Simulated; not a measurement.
The input, for the program:

```yaml
crystal:
  periodic: [false, false, false]
  atoms:
    - {symbol: Ga, position_ang: [0.000000, 0.000000, 3.390100]}
    - {symbol: Si, position_ang: [0.000000, 0.000000, -0.641900]}
    - {symbol: P, position_ang: [0.000000, 0.000000, -2.748200]}
basis:
  gaussian: {orbitals: cc-pVDZ}
magnetization: {spin_polarized: false, initial_magnetization: 2}
correlation: {active_space: {ras: {orbitals: [10, 2, 32], electrons: 22, max_holes: 2, max_particles: 2}, fixed_orbitals: true}}
output: {forces: true}
```

```sh
$ dft run in.yaml --threads 1 --pin off --events-out ev --progress --plain --max-ram 2393MiB
```

Log:

```
701 factors; integrals over basis functions are off by at most 8.4e-4 eV
mean field evaluation 1: about -69460.0163 eV, gradient 1.5e1 eV
mean field evaluation 2: about -69460.2118 eV, gradient 1.5e1 eV
mean field evaluation 4: about -69463.4841 eV, gradient 6.3e0 eV
mean field evaluation 8: about -69463.9661 eV, gradient 1.4e0 eV
mean field evaluation 16: about -69463.9841 eV, gradient 1.2e-6 eV
mean field evaluation 32: about -69464.9652 eV, gradient 5.3e-2 eV
mean field evaluation 64: about -69463.9840 eV, gradient 7.4e-2 eV
mean field evaluation 96: about -69463.9841 eV, gradient 2.6e-6 eV
mean field evaluation 128: about -69461.4194 eV, gradient 1.2e1 eV
mean field evaluation 160: about -69464.9647 eV, gradient 9.0e-2 eV
mean field evaluation 192: about -69463.8467 eV, gradient 1.1e0 eV
mean field evaluation 224: about -69462.0303 eV, gradient 1.4e1 eV
mean field evaluation 256: about -69461.4623 eV, gradient 6.7e-1 eV
mean field evaluation 288: about -69464.8662 eV, gradient 1.4e0 eV
mean field evaluation 320: about -69464.7584 eV, gradient 1.8e-1 eV
mean field evaluation 352: about -69463.8750 eV, gradient 1.6e-1 eV
mean field evaluation 384: about -69463.8842 eV, gradient 1.5e-1 eV
mean field -69464.96546705 eV, -2552.7903958695 hartree, gradient 1.1e-8 eV, S^2 2.000000; 20 other end points of the search recorded, 0 dependent functions left out
reference -69464.96546705 eV, -2552.7903958695 hartree; 31, 29 occupied and 32, 34 virtual orbitals, 701 factors
state -69471.25554631 eV, -2553.0215520187 hartree
the calculation of the forces begins
Total energy: -69471.25554631 eV, -2553.0215520187 hartree
Atom 0 at     0.000000     0.000000     3.390100 Å, force    -0.000000     0.000000    -0.080632 eV/Å
Atom 1 at     0.000000     0.000000    -0.641900 Å, force    -0.000000     0.000000    -0.341052 eV/Å
Atom 2 at     0.000000     0.000000    -2.748200 Å, force     0.000000     0.000000     0.421684 eV/Å
Dipole moment:     0.000000     0.000000     0.130501 e Å
```

Natural occupations: 1.9986 1.9986 1.9986 1.9984 1.9984 1.9736 1.9544 1.9484 1.9421 1.9361 0.9915 0.9869 0.0548 0.0327 0.0274 0.0214 0.0212 0.0129 0.0120 0.0117 0.0083 0.0082 0.0064 0.0058.

Forces (eV/Å):
```
Ga   0.000  0.000 -0.081
Si   0.000  0.000 -0.341
P    0.000  0.000  0.422
```

Ran on 1 thread of Arm Neoverse V1, shared host: 85 s wall, 0.26 GiB peak host memory.
